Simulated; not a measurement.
in.yaml

```yaml
crystal:
  periodic: [false, false, false]
  atoms:
    - {symbol: Si, position_ang: [0.000000, 0.000000, 0.000000]}
    - {symbol: P, position_ang: [0.000000, 0.000000, 2.181400]}
basis:
  gaussian: {orbitals: 6-31G}
magnetization: {spin_polarized: false, initial_magnetization: 3}
correlation: {method: ccsdt_q, electrons: all}
scf: {omitted_lower_state_checks: [cluster_reference]}
output: {forces: true}
```

```sh
$ dft run in.yaml --threads 1 --pin off --events-out ev --progress --plain --max-ram 2393MiB
```

Output:

```
these checks for a lower state are left out or cut short: cluster_reference
495 factors; integrals over basis functions are off by at most 3.0e-8 eV
mean field evaluation 1: about -17127.8536 eV, gradient 5.8e0 eV
mean field evaluation 2: about -17127.8570 eV, gradient 5.8e0 eV
mean field evaluation 4: about -17128.2055 eV, gradient 1.8e0 eV
mean field evaluation 8: about -17128.2421 eV, gradient 2.5e-2 eV
mean field evaluation 16: about -17128.3346 eV, gradient 6.9e-1 eV
mean field evaluation 32: about -17128.8901 eV, gradient 3.3e0 eV
mean field evaluation 64: about -17128.2421 eV, gradient 4.3e-2 eV
mean field evaluation 96: about -17128.2457 eV, gradient 3.7e-4 eV
mean field evaluation 128: about -17128.7565 eV, gradient 7.6e-4 eV
mean field evaluation 160: about -17128.3605 eV, gradient 1.8e0 eV
mean field -17129.21216781 eV, -629.4869365699 hartree, gradient 2.8e-6 eV, S^2 3.750000; 17 other end points of the search recorded, 0 dependent functions left out
reference -17129.21216781 eV, -629.4869365699 hartree; 16, 13 occupied and 10, 13 virtual orbitals, 495 factors
Error: the run needs more than the 2.33 GiB of memory given, because the steps of its equations don't fit beside its arrays
refused for memory
```

The run gave no result to rely on (out of memory).

Ran on 1 thread of Arm Neoverse V1, shared host: 42 s wall, 1.1 GiB peak host memory.
